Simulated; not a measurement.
Born–Oppenheimer molecular dynamics of BH3O (5 atoms, charge 0, multiplicity 1). It starts from a relaxed structure.

The calculation used RKS PBE/def2-TZVP.

```
ensemble        : NVT, Langevin thermostat
time step       : 0.5 fs
steps asked     : 150
set temperature : 200 K
friction        : 0.05 /fs
seed            : 619551
```

Frames 5 fs apart, positions in Å, forces in eV/Å.

Velocities at 5 fs (Å/ps):

```
B 2.90 1.17 -1.75
O -1.01 1.25 -1.84
H 16.64 -4.18 -0.65
H 25.23 0.93 11.57
H 2.29 -9.22 0.13
```

```xyz
5
Properties=species:S:1:pos:R:3:forces:R:3 time_fs=5 energy_less_start_eV=0.065 T=112
B -0.011 -0.017 0.023 -0.54 -0.34 -1.39
O 0.004 -0.116 1.341 -0.37 0.01 1.90
H -0.882 -0.185 1.746 0.17 -0.02 -0.04
H 1.077 0.049 -0.440 0.30 0.16 -0.54
H -1.072 -0.102 -0.592 0.45 0.19 0.08
5
Properties=species:S:1:pos:R:3:forces:R:3 time_fs=10 energy_less_start_eV=0.051 T=90
B 0.002 -0.031 -0.001 0.83 -0.02 0.17
O 0.002 -0.106 1.344 0.20 -0.02 0.55
H -0.871 -0.235 1.731 -0.42 -0.02 0.19
H 1.135 0.088 -0.413 -0.34 0.05 -0.44
H -1.025 -0.111 -0.588 -0.26 0.02 -0.47
5
Properties=species:S:1:pos:R:3:forces:R:3 time_fs=15 energy_less_start_eV=0.017 T=191
B 0.025 -0.054 -0.011 -0.40 0.29 0.08
O -0.002 -0.088 1.345 -0.18 -0.32 0.21
H -0.889 -0.275 1.707 0.12 0.18 -0.06
H 1.102 0.090 -0.486 0.31 0.01 -0.27
H -1.005 -0.089 -0.652 0.15 -0.16 0.03
5
Properties=species:S:1:pos:R:3:forces:R:3 time_fs=20 energy_less_start_eV=0.057 T=159
B 0.049 -0.082 -0.014 0.45 0.46 -1.15
O -0.004 -0.075 1.334 -0.07 -0.41 0.25
H -0.899 -0.294 1.656 0.08 0.25 0.06
H 1.129 0.040 -0.595 -0.35 -0.06 0.58
H -0.940 -0.110 -0.715 -0.11 -0.23 0.25
5
Properties=species:S:1:pos:R:3:forces:R:3 time_fs=25 energy_less_start_eV=0.031 T=189
B 0.079 -0.100 -0.025 0.73 0.10 -0.69
O -0.001 -0.066 1.317 -0.35 -0.20 0.61
H -0.923 -0.219 1.612 0.35 0.17 0.03
H 1.166 -0.010 -0.562 -0.14 0.04 0.33
H -0.890 -0.210 -0.692 -0.58 -0.12 -0.28
5
Properties=species:S:1:pos:R:3:forces:R:3 time_fs=30 energy_less_start_eV=0.046 T=205
B 0.114 -0.113 -0.044 -0.89 -0.75 0.57
O -0.009 -0.056 1.314 0.74 0.25 -0.23
H -0.912 -0.158 1.624 -0.55 -0.03 0.13
H 1.217 -0.097 -0.464 0.40 0.26 -0.31
H -0.900 -0.354 -0.676 0.30 0.27 -0.16
5
Properties=species:S:1:pos:R:3:forces:R:3 time_fs=35 energy_less_start_eV=0.095 T=115
B 0.131 -0.134 -0.052 -0.62 -1.02 0.95
O -0.009 -0.048 1.312 0.60 0.33 -0.19
H -0.897 -0.132 1.695 -0.07 -0.01 -0.36
H 1.271 -0.147 -0.457 -0.27 0.32 -0.09
H -0.882 -0.440 -0.657 0.36 0.38 -0.30
5
Properties=species:S:1:pos:R:3:forces:R:3 time_fs=40 energy_less_start_eV=0.066 T=267
B 0.127 -0.182 -0.041 0.07 -0.14 0.51
O 0.014 -0.042 1.292 0.14 0.20 0.94
H -0.862 -0.110 1.717 0.08 -0.03 -0.43
H 1.219 -0.117 -0.465 0.66 0.13 -0.30
H -0.803 -0.414 -0.695 -0.94 -0.15 -0.72
5
Properties=species:S:1:pos:R:3:forces:R:3 time_fs=45 energy_less_start_eV=0.060 T=156
B 0.107 -0.227 -0.025 0.20 0.22 -1.74
O 0.046 -0.034 1.290 0.31 0.09 0.87
H -0.824 -0.099 1.690 -0.61 -0.10 0.19
H 1.207 -0.067 -0.510 -0.10 -0.18 0.06
H -0.846 -0.442 -0.780 0.21 -0.04 0.62
5
Properties=species:S:1:pos:R:3:forces:R:3 time_fs=50 energy_less_start_eV=0.045 T=134
B 0.109 -0.258 -0.063 1.15 0.63 0.68
O 0.067 -0.025 1.296 -0.77 -0.37 -0.58
H -0.832 -0.148 1.678 0.43 0.08 -0.18
H 1.239 -0.088 -0.515 -0.54 -0.20 0.01
H -0.836 -0.519 -0.746 -0.28 -0.14 0.08
5
Properties=species:S:1:pos:R:3:forces:R:3 time_fs=55 energy_less_start_eV=0.069 T=181
B 0.134 -0.246 -0.074 -0.81 -0.32 1.42
O 0.088 -0.033 1.305 0.12 -0.11 -1.43
H -0.806 -0.166 1.642 -0.39 -0.03 0.25
H 1.223 -0.140 -0.501 0.44 0.12 -0.55
H -0.885 -0.605 -0.688 0.64 0.34 0.31
5
Properties=species:S:1:pos:R:3:forces:R:3 time_fs=60 energy_less_start_eV=0.093 T=245
B 0.148 -0.231 -0.048 0.35 -1.10 -0.07
O 0.111 -0.045 1.299 -0.54 0.26 -0.08
H -0.818 -0.180 1.572 0.29 0.07 0.32
H 1.259 -0.197 -0.556 -0.49 0.28 -0.03
H -0.870 -0.679 -0.573 0.39 0.50 -0.14
```

Of the whole run (75 fs, mean temperature of the second half 195 K): A run of 0.075 ps of so small a system gives no equilibrium averages.

Time of the run: 2.4 min on 1 thread of Arm Neoverse V1, on a shared host, peak memory 0.099 GiB.
